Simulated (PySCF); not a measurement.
HO₂, doublet, at a GFN2-xTB geometry. Base run: SVWN5/def2-SVP (PySCF).

Here is a job for PySCF.
```python
from pyscf import gto, scf, dft

mol = gto.M(
    atom='''
O     0.067350    0.705452   -0.040791
O     0.028328   -0.596001   -0.020358
H    -0.765423   -0.875604    0.489191
''',
    basis='def2-svp',
    charge=0,
    spin=1,
    verbose=4,
)

mf = dft.UKS(mol)
mf.xc = 'lda,vwn'
mf.kernel()
mf.analyze()
```

Variants of this job, named by their change:

| change | ΔE vs base (kcal/mol) | <S^2> | SCF cycles | dipole (D) | outcome |
|---|---|---|---|---|---|
| base | 0.000 | 0.751 | 9 | 2.45 | converged |
| charge = -1; multiplicity = 1 | 21.71 | 0.000 | 10 | - | converged |
| charge = 0; multiplicity = 6 | … | … | 9 | … | converged |
| charge = 2; multiplicity = 2 | 819.6 | 0.779 | 12 | - | converged |
| reference = restricted open-shell | 0.419 | 0.750 | 9 | 2.45 | converged |
| charge = 1; multiplicity = 3 | … | … | 10 | - | converged |
| charge = 0; multiplicity = 4 | 141.5 | 3.753 | 10 | 1.36 | converged |
| charge = 1; multiplicity = 1 | - | - | 50 | - | not converged |
| charge = 0; multiplicity = 4; reference = restricted open-shell | 142.7 | 3.750 | 10 | 1.38 | converged |

Q: Fill in the missing entries.

A: 
- charge = 0; multiplicity = 6, ΔE vs base (kcal/mol): 413.9
- charge = 0; multiplicity = 6, <S^2>: 8.754
- charge = 0; multiplicity = 6, dipole (D): 3.59
- charge = 1; multiplicity = 3, ΔE vs base (kcal/mol): 260.3
- charge = 1; multiplicity = 3, <S^2>: 2.003

Open shells are given as the SCF converged; they aren't shown to be the lowest states, and a large step between rows can be another state.

All states are at the same geometry, so the differences are vertical. Another spin state of an ion may lie lower. Anions depend strongly on diffuse functions, and one that lies above the neutral species isn't bound at this level. A row whose <S^2> is well above S(S+1) is a mixture of spin states.
